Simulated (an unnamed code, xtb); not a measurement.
Isomers of CH6N2O in order of energy

3 gas-phase structures of CH6N2O, found in a search over its isomers (lower ones may exist). Each was relaxed with GFN2-xTB; where two conformers were screened, the lower at r2SCAN-D4/def2-SVP is listed:

A. `NC(N)O`, a singlet
B. `NCON`, a singlet
C. `NNCO`, a singlet

Problem. Make a reasoned guess at their ranking by r2SCAN-D4/def2-SVP single-point energy.

Solution. Calculated order at r2SCAN-D4/def2-SVP: A (0.0), C (28.5), B (37.9) kcal/mol.

Energies above the lowest of each column, in kcal/mol; the last columns are at B3LYP-D3(BJ)/def2-SVP geometries and were run for some of them only (a dash: not run or not comparable):

```json
{"structure": "A", "GFN2-xTB": "0.0", "HF/STO-3G": "0.0", "r2SCAN-D4/def2-SVP": "0.0", "B3LYP-D3(BJ)/def2-SVP": "0.0", "CCSD(T)/def2-TZVP": "0.0"}
{"structure": "C", "GFN2-xTB": "18.6", "HF/STO-3G": "15.1", "r2SCAN-D4/def2-SVP": "28.5", "B3LYP-D3(BJ)/def2-SVP": "27.3", "CCSD(T)/def2-TZVP": "28.9"}
{"structure": "B", "GFN2-xTB": "31.1", "HF/STO-3G": "11.0", "r2SCAN-D4/def2-SVP": "37.9", "B3LYP-D3(BJ)/def2-SVP": "–", "CCSD(T)/def2-TZVP": "–"}
```

Every level run on A puts it lowest or level with the lowest. Some further structures that were screened fall inside this span and aren't listed. Flexible structures stand in one conformer each, not always the lowest. Frequencies (B3LYP-D3(BJ)/def2-SVP) were run for A, C alone.

Programs: unnamed code, xtb 6.7.1.

Wall-clock times with 10 atoms in the input: unnamed code (12 runs), 0.08 to 38 s each. They ran on 2 threads of Intel Xeon 6975P-C (Granite Rapids). The hosts were shared, and the unnamed code was a development build.
